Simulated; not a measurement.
Isomers of C4H6. Isolated molecules, 0 K electronic values unless said otherwise. One relaxed conformer stands for each flexible species; it need not be the lowest. Strings in code marks are SMILES.

Quantity: electronic energy of isomers of C4H6 relative to `C=CC=C` (C–C–C–C torsion 180°), in kcal/mol. The restricted reference of `C=CC=C` is unstable towards unrestricted orbitals.

A: `C#CCC`
B: `C=C1CC1`
C: `C=C=CC`
D: `C1[C@H]2C[C@@H]12`
E: `C1=CCC1`
F: `CC1C=C1`

**Question.** Put the candidates in order of electronic energy of isomers of C4H6 relative to `C=CC=C` (C–C–C–C torsion 180°), lowest first, for frozen-core MP2/cc-pVTZ // B3LYP-D3(BJ)/def2-TZVP.

**Answer.** E (9.28 kcal/mol), A (10.3 kcal/mol), C (12.7 kcal/mol), B (17.6 kcal/mol), D (21.3 kcal/mol), F (31.7 kcal/mol)
